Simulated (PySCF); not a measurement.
Level of theory: PBE-D3(BJ)/def2-TZVP // B3LYP-D3(BJ)/def2-TZVP in PySCF. All species are isolated molecules in the gas phase. 

Reference species (SMILES): `C=C` (excited triplet) (neutral, multiplicity 3).

```yaml
highest_occupied_spin_orbital: -4.88 eV
dipole_moment: 0.00 D
```

Changed species: `S=C` (excited triplet) (multiplicity 3; the reference has multiplicity 3).

Question: Predict the effect on the highest occupied spin orbital and dipole moment.

Answer: the highest occupied spin orbital increases by 0.87 eV, to -4.01 eV; the dipole moment goes up by 0.56 D, to 0.56 D.
